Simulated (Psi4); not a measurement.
**CH4NSi (SMILES [H]/N=C/[SiH2]): UB97-D/cc-pCVDZ (density fitting)**

What is the energy change on altering one bond length of CH4NSi at UB97-D/cc-pCVDZ (density fitting)? 

The results are computed with Psi4 1.11.

3 further runs of the same task are left out: 3 set aside as unsound or not needed.

### Step 1. The system as given

CH4NSi: 7 atoms, total charge 0, spin state doublet. SMILES: `[H]/N=C/[SiH2]`. Geometry: relaxed at GFN2-xTB.

Bond lengths: N1–C2 1.286 Å, C2–Si3 1.829 Å, N1–H4 1.018 Å, C2–H5 1.102 Å, Si3–H6 1.445 Å, Si3–H7 1.453 Å. Angles: N1–C2–Si3 119.7°, N1–C2–H5 123.0°, Si3–C2–H5 117.4°, C2–N1–H4 114.6°, C2–Si3–H6 123.1°, C2–Si3–H7 118.6°, H6–Si3–H7 118.3°.

### Step 2. A single-point energy at UB97-D/cc-pCVDZ (density fitting)

job.inp

```
memory 1.6 GB

molecule {
  0 2
  N     -1.548860    -0.132150    -0.159430
  C     -0.314040    -0.117140    -0.518110
  Si     0.986230     0.201460     0.727650
  H     -2.206780    -0.315210    -0.914920
  H      0.010790    -0.289530    -1.556520
  H      0.698950     0.439760     2.123830
  H      2.373720     0.212800     0.297500
  no_reorient
  no_com
}

set basis cc-pCVDZ
set reference uks
set scf_type mem_df

e_tot = energy('b97-d')
```

The run is started by

```
$ psi4 -i job.inp -o job.out -n 1
```

job.out:

```text
[...]
  Running in c1 symmetry.
[...]
  Nuclear repulsion =   91.149019540174649
[...]
  Multiplicity = 2
[...]
  Nalpha       = 16
  Nbeta        = 15
[...]
    Number of basis functions: 83
[...]
   @DF-UKS iter   1:  -384.15442586635220   -2.82660e-03   1.09983e-02 ADIIS/DIIS
[...]
   @DF-UKS iter  12:  -384.60464032328150   -1.93624e-08   3.72581e-07 DIIS
[...]
   @S^2 Observed:                7.613823562E-01
[...]
    Orbital Energies [Eh]
    ---------------------
    Alpha Occupied:
       1A    -65.386910     2A    -13.989722     3A     -9.947358
       4A     -5.095250     5A     -3.512942     6A     -3.509409
       7A     -3.508899     8A     -0.821110     9A     -0.568419
      10A     -0.465944    11A     -0.448933    12A     -0.335392
      13A     -0.329742    14A     -0.303673    15A     -0.211422
      16A     -0.163070
    Alpha Virtual:
      17A     -0.036124    18A     -0.001634    19A      0.029836
      20A      0.043528    21A      0.085099    22A      0.124255
      23A      0.204518    24A      0.248917    25A      0.275612
[...]
  @DF-UKS Final Energy:  -384.60464032328150
   => Energetics <=
    Nuclear Repulsion Energy =             91.1490195401746490
    One-Electron Energy =                -710.2568748801029415
    Two-Electron Energy =                 269.1858806505734947
    DFT Exchange-Correlation Energy =     -34.6795824360316232
    Empirical Dispersion Energy =          -0.0030831978950981
    VV10 Nonlocal Energy =                  0.0000000000000000
    Total Energy =                       -384.6046403232815010
[...]
 Multipole Moments:
 ------------------------------------------------------------------------------------
     Multipole            Electronic (a.u.)      Nuclear  (a.u.)        Total (a.u.)
 ------------------------------------------------------------------------------------
 L = 1.  Multiply by 2.5417464519 to convert [e a0] to [Debye]
 Dipole X            :         -3.3944701            3.6994035            0.3049334
 Dipole Y            :         -2.4077068            2.3439596           -0.0637472
 Dipole Z            :        -11.6234205           11.1726656           -0.4507550
 Magnitude           :                                                    0.5479308
[...]
```

It took 17 s on 1 thread of Intel Xeon Platinum 8259CL at 2.50GHz (Skylake/Cascade Lake), shared host; peak memory 0.55 GiB.

### Step 3. The distorted shape

ch4nsi.in

```
memory 1.6 GB

molecule {
  0 2
  N
  C 1 1.8003
  Si 2 1.828695 1 119.65599
  H 1 1.018398 2 114.55277 3 179.9096
  H 2 1.101603 1 122.97296 4 -0.10622
  H 3 1.445211 2 123.05912 5 -179.84356
  H 3 1.452682 6 118.33554 2 -179.83833
  no_reorient
  no_com
}

set {
  reference uks
  scf_type  mem_df
}

e_tot, wfn = energy("b97-d/cc-pCVDZ", return_wfn=True)
```

The run is started by

```
$ psi4 ch4nsi.in ch4nsi.out -n 1
```

ch4nsi.out:

```text
[...]
  Running in c1 symmetry.
[...]
  Nuclear repulsion =   82.497680064843649
[...]
  Multiplicity = 2
[...]
  Nalpha       = 16
  Nbeta        = 15
[...]
    Number of basis functions: 83
[...]
   @DF-UKS iter   1:  -384.20017029359400   -4.93052e-01   8.88046e-03 DIIS/ADIIS
[...]
   @DF-UKS iter  13:  -384.51383223238838   -1.23013e-07   9.15750e-07 DIIS
[...]
   @S^2 Observed:                8.006218491E-01
[...]
    Orbital Energies [Eh]
    ---------------------
    Alpha Occupied:
       1A    -65.405443     2A    -14.022475     3A     -9.962643
       4A     -5.112105     5A     -3.529769     6A     -3.525800
       7A     -3.525150     8A     -0.727112     9A     -0.582357
      10A     -0.469801    11A     -0.381916    12A     -0.337439
      13A     -0.315281    14A     -0.247269    15A     -0.235682
      16A     -0.185106
    Alpha Virtual:
      17A     -0.078023    18A     -0.031162    19A      0.001519
      20A      0.028865    21A      0.087955    22A      0.095718
      23A      0.132097    24A      0.201693    25A      0.239248
[...]
  @DF-UKS Final Energy:  -384.51383223238838
   => Energetics <=
    Nuclear Repulsion Energy =             82.4976800648436495
    One-Electron Energy =                -693.0203879539001264
    Two-Electron Energy =                 260.4927267740964112
    DFT Exchange-Correlation Energy =     -34.4798166513890791
    Empirical Dispersion Energy =          -0.0040344660392333
    VV10 Nonlocal Energy =                  0.0000000000000000
    Total Energy =                       -384.5138322323883813
[...]
 Multipole Moments:
 ------------------------------------------------------------------------------------
     Multipole            Electronic (a.u.)      Nuclear  (a.u.)        Total (a.u.)
 ------------------------------------------------------------------------------------
 L = 1.  Multiply by 2.5417464519 to convert [e a0] to [Debye]
 Dipole X            :         -0.0025639            0.0019560           -0.0006079
 Dipole Y            :         -0.5232590            0.5990982            0.0758392
 Dipole Z            :         -0.1735006            0.8689273            0.6954267
 Magnitude           :                                                    0.6995500
[...]
```

It took 14 s on 1 thread of Intel Xeon Platinum 8259CL at 2.50GHz (Skylake/Cascade Lake), shared host; peak memory 0.54 GiB.

### Step 4. Summary of results

Level: UB97-D/cc-pCVDZ (density fitting).

| quantity | value |
| --- | --- |
| first shape: total energy | -384.60464 Eh |
| first shape: dipole moment | 1.39 D |
| first shape: HOMO energy (highest over α and β) | -4.44 eV |
| first shape: LUMO energy (lowest over α and β) | -3.41 eV |
| first shape: dispersion energy | -8.09 kJ/mol |
| first shape: ⟨S²⟩ | 0.761 |
| distorted shape: total energy | -384.51383 Eh |
| distorted shape: dipole moment | 1.78 D |
| distorted shape: HOMO energy (highest over α and β) | -5.04 eV |
| distorted shape: LUMO energy (lowest over α and β) | -3.36 eV |
| distorted shape: dispersion energy | -10.59 kJ/mol |
| distorted shape: ⟨S²⟩ | 0.801 |
| energy change with the N1–C2 bond stretched from 1.286 to 1.800 Å | 2.471 eV |

In words: With the N1–C2 bond stretched from 1.286 to 1.800 Å the energy rises by 2.47 eV (57 kcal/mol). The first shape isn't relaxed at this level, so the change isn't measured from a minimum.
